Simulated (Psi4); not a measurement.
# C2H5NO (SMILES C/C=N/O) at BP86/STO-3G (sweep point 1)

What is the vertical ionisation energy of C2H5NO at BP86/STO-3G (sweep point 1)? 

Program for the calculation: Psi4 1.11.

## Step 1: The structure to begin with

C2H5NO: 9 atoms, total charge 0, spin state singlet. As SMILES, `C/C=N/O`. The coordinates come from a PBE0-D4/def2-TZVP relaxation. This is one conformer, not always the lowest.

Bond lengths: C1–C2 1.484 Å, C2–N3 1.265 Å, N3–O4 1.386 Å, C1–H5 1.094 Å, C1–H6 1.090 Å, C1–H7 1.094 Å, C2–H8 1.092 Å, O4–H9 0.961 Å. Some angles: C1–C2–N3 120.1°, C2–N3–O4 111.8°, C1–C2–H8 119.8°, N3–C2–H8 120.1°, C2–C1–H5 110.7°, C2–C1–H6 110.4°, C2–C1–H7 110.7°, N3–O4–H9 102.9°, H5–C1–H6 109.0°, H5–C1–H7 107.0°.

## Step 2: The energy at BP86/STO-3G (sweep point 1)

File input.in:

```
memory 1.6 GB

molecule {
  0 1
  C     -0.999280     0.587920     0.688160
  C     -0.158930    -0.219510    -0.230580
  N      1.101880    -0.122630    -0.187900
  O      1.712900    -0.949740    -1.116540
  H     -1.619700    -0.060530     1.313900
  H     -0.373670     1.207730     1.329990
  H     -1.679180     1.232480     0.123170
  H     -0.631750    -0.898110    -0.944170
  H      2.647720    -0.777630    -0.976020
  symmetry c1
}

set basis STO-3G
set puream true
set scf_type pk
set dft_radial_points 99
set dft_spherical_points 590

e, wfn = energy("bp86", return_wfn=True)
```

Started as:

```sh
psi4 input.in input.out -n 1
```

input.out:

```text
[...]
  Running in c1 symmetry.
[...]
  Nuclear repulsion =  118.021263467320495
[...]
  Multiplicity = 1
[...]
  Nalpha       = 16
  Nbeta        = 16
[...]
    Number of basis functions: 25
[...]
   @RKS iter   1:  -206.39883785594813   -1.49531e+00   4.78012e-03 DIIS/ADIIS
[...]
   @RKS iter   8:  -206.41011430150513   -6.02677e-09   6.35675e-07 DIIS
[...]
    Orbital Energies [Eh]
    ---------------------
    Doubly Occupied:
       1A    -18.587945     2A    -13.839296     3A     -9.741312
       4A     -9.740121     5A     -0.953195     6A     -0.744882
       7A     -0.615957     8A     -0.457773     9A     -0.425920
      10A     -0.341471    11A     -0.319450    12A     -0.310370
      13A     -0.277709    14A     -0.260861    15A     -0.117685
      16A     -0.113022
[...]
  @RKS Final Energy:  -206.41011430150513
   => Energetics <=
    Nuclear Repulsion Energy =            118.0212634673204946
    One-Electron Energy =                -514.9161292547649964
    Two-Electron Energy =                 218.7322565737079287
    DFT Exchange-Correlation Energy =     -28.2475050877685803
    Empirical Dispersion Energy =           0.0000000000000000
    VV10 Nonlocal Energy =                  0.0000000000000000
    Total Energy =                       -206.4101143015051321
[...]
 Multipole Moments:
 ------------------------------------------------------------------------------------
     Multipole            Electronic (a.u.)      Nuclear  (a.u.)        Total (a.u.)
 ------------------------------------------------------------------------------------
 L = 1.  Multiply by 2.5417464519 to convert [e a0] to [Debye]
 Dipole X            :          3.8081775           -3.7131397            0.0950378
 Dipole Y            :         -1.6477994            1.5912147           -0.0565847
 Dipole Z            :         -1.9788343            1.9126704           -0.0661640
 Magnitude           :                                                    0.1288863
[...]
```

Wall time 7.5 s (1 thread of Intel Xeon at 2.70GHz, shared host); peak memory 0.57 GiB.

## Step 3: The doublet cation at the same level

File input.inp:

```
memory 1600 mb

molecule system {
  1 2
  C     -0.999280     0.587920     0.688160
  C     -0.158930    -0.219510    -0.230580
  N      1.101880    -0.122630    -0.187900
  O      1.712900    -0.949740    -1.116540
  H     -1.619700    -0.060530     1.313900
  H     -0.373670     1.207730     1.329990
  H     -1.679180     1.232480     0.123170
  H     -0.631750    -0.898110    -0.944170
  H      2.647720    -0.777630    -0.976020
  symmetry c1
}

set {
  basis STO-3G
  reference uks
  puream true
  scf_type pk
  dft_radial_points 99
  dft_spherical_points 590
  maxiter 100
}

energy("bp86")
```

Started as:

```sh
psi4 -i input.inp -o input.out -n 1
```

input.out:

```text
[...]
  Running in c1 symmetry.
[...]
  Nuclear repulsion =  118.021263467320495
[...]
  Multiplicity = 2
[...]
  Nalpha       = 16
  Nbeta        = 15
[...]
    Number of basis functions: 25
[...]
   @UKS iter   1:  -206.05577868895412   -1.15225e+00   1.23400e-02 ADIIS/DIIS
[...]
   @UKS iter  24:  -206.12731810223914    6.96937e-09   9.38636e-07 DIIS
[...]
   @S^2 Observed:                7.527136511E-01
[...]
    Orbital Energies [Eh]
    ---------------------
    Alpha Occupied:
       1A    -19.041850     2A    -14.230657     3A    -10.118981
       4A     -9.998035     5A     -1.329267     6A     -1.099947
       7A     -0.892783     8A     -0.776700     9A     -0.744144
      10A     -0.659958    11A     -0.643657    12A     -0.597249
      13A     -0.579547    14A     -0.546517    15A     -0.490023
      16A     -0.460540
    Alpha Virtual:
      17A     -0.268086    18A     -0.145789    19A     -0.009822
      20A      0.084627    21A      0.131448    22A      0.164896
      23A      0.180424    24A      0.215117    25A      0.302698
[...]
  @UKS Final Energy:  -206.12731810223914
   => Energetics <=
    Nuclear Repulsion Energy =            118.0212634673204946
    One-Electron Energy =                -504.6595958197067944
    Two-Electron Energy =                 208.1899507483435627
    DFT Exchange-Correlation Energy =     -27.6789364981963821
    Empirical Dispersion Energy =           0.0000000000000000
    VV10 Nonlocal Energy =                  0.0000000000000000
    Total Energy =                       -206.1273181022391441
[...]
 Multipole Moments:
 ------------------------------------------------------------------------------------
     Multipole            Electronic (a.u.)      Nuclear  (a.u.)        Total (a.u.)
 ------------------------------------------------------------------------------------
 L = 1.  Multiply by 2.5417464519 to convert [e a0] to [Debye]
 Dipole X            :          3.9374849           -3.7131397            0.2243452
 Dipole Y            :         -1.8208072            1.5912147           -0.2295925
 Dipole Z            :         -2.1617926            1.9126704           -0.2491222
 Magnitude           :                                                    0.4063316
[...]
```

It took 20 s on 1 thread of Intel Xeon at 2.70GHz, shared host; peak memory 0.57 GiB.

## Step 4: Outcome

Level: BP86/STO-3G (sweep point 1).

```
                                          quantity          value
                      singlet C2H5NO: total energy  -206.41011 Eh
                     singlet C2H5NO: dipole moment         0.33 D
                       singlet C2H5NO: HOMO energy       -3.08 eV
                       singlet C2H5NO: LUMO energy        2.21 eV
                     singlet C2H5NO: HOMO–LUMO gap        5.28 eV
                      doublet cation: total energy  -206.12732 Eh
doublet cation: HOMO energy (highest over α and β)      -12.25 eV
 doublet cation: LUMO energy (lowest over α and β)      -12.14 eV
                              doublet cation: ⟨S²⟩          0.753
vertical ionisation energy (to the doublet cation)       7.695 eV
```

The vertical ionisation energy comes to 7.70 eV (177 kcal/mol). The negative HOMO energy of the first species, 3.08 eV, lies 4.62 eV below that difference. In a minimal basis such a difference can be off by several eV, whatever the method.
